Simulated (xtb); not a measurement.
xtb input (GFN1-xTB):

```bash
xtb mol.xyz --gfn 1 --opt tight --chrg 0 --uhf 2
```
mol.xyz:
```
3

C      0.00940108     0.00315426     0.10262029
H     -0.01915108     0.98625848    -0.33929582
H     -0.03725541    -1.00518403    -0.27642595
```

End of the output:

```
         :::::::::::::::::::::::::::::::::::::::::::::::::::::
         ::                     SUMMARY                     ::
         :::::::::::::::::::::::::::::::::::::::::::::::::::::
         :: total energy              -2.974768335559 Eh    ::
         :: gradient norm              0.000275187351 Eh/a0 ::
         :: HOMO-LUMO gap              6.903276043543 eV    ::
         ::.................................................::
         :: SCC energy                -3.013401133225 Eh    ::
         :: -> electrostatic           0.000258157357 Eh    ::
         :: repulsion energy           0.038824776305 Eh    ::
         :: dispersion energy         -0.000191978639 Eh    ::
         :: halogen bond corr.         0.000000000000 Eh    ::
         :: add. restraining           0.000000000000 Eh    ::
         :: total charge               0.000000000000 e     ::
         :::::::::::::::::::::::::::::::::::::::::::::::::::::

           -------------------------------------------------
          |                Property Printout                |
           -------------------------------------------------

    * Orbital Energies and Occupations

         #    Occupation            Energy/Eh            Energy/eV
      -------------------------------------------------------------
         1        2.0000           -0.5973449             -16.2546
         2        2.0000           -0.5325887             -14.4925
         3        1.0000           -0.3899214             -10.6103
         4        1.0000           -0.3653936              -9.9429 (HOMO)
         5                         -0.1117029              -3.0396 (LUMO)
         6                         -0.0694099              -1.8887
         7                          0.2637599               7.1773
         8                          0.4382340              11.9250
      -------------------------------------------------------------
                  HL-Gap            0.2536907 Eh            6.9033 eV
             Fermi-level           -0.3499016 Eh           -9.5213 eV

  Mulliken/CM5 charges         n(s)   n(p)   n(d)
     1C    -0.09816 -0.19867   1.199  2.899  0.000
     2H     0.04908  0.09933   0.951  0.000  0.000
     3H     0.04908  0.09933   0.951  0.000  0.000

Wiberg/Mayer (AO) data.
largest (>0.10) Wiberg bond orders for each atom

 ---------------------------------------------------------------------------
     #   Z sym  total        # sym  WBO       # sym  WBO       # sym  WBO
 ---------------------------------------------------------------------------
     1   6 C    2.009 --     2 H    1.004     3 H    1.004
     2   1 H    1.010 --     1 C    1.004
     3   1 H    1.010 --     1 C    1.004
 ---------------------------------------------------------------------------

Topologies differ in total number of bonds
Writing topology from bond orders to xtbtopo.mol

 dipole moment from electron density (au)
     X       Y       Z
  -0.0218  -0.0073  -0.2377  total (Debye):    0.607

           -------------------------------------------------
          |                Geometry Summary                 |
           -------------------------------------------------

      molecular mass/u    :       14.0266174
   center of mass at/Å    :        0.0055658       0.0018674       0.0607550
  moments of inertia/u·Å² :        0.3422829E+00   0.1906356E+01   0.2248639E+01
rotational constants/cm⁻¹ :        0.4925058E+02   0.8842856E+01   0.7496816E+01

optimized geometry written to: xtbopt.xyz

           -------------------------------------------------
          | TOTAL ENERGY               -2.974768335559 Eh   |
          | GRADIENT NORM               0.000275187351 Eh/α |
          | HOMO-LUMO GAP               6.903276043543 eV   |
           -------------------------------------------------

------------------------------------------------------------------------
------------------------------------------------------------------------
 total:
 SCF:
Note: The following floating-point exceptions are signalling: IEEE_DENORMAL
normal termination of xtb
 ANC optimizer:
```
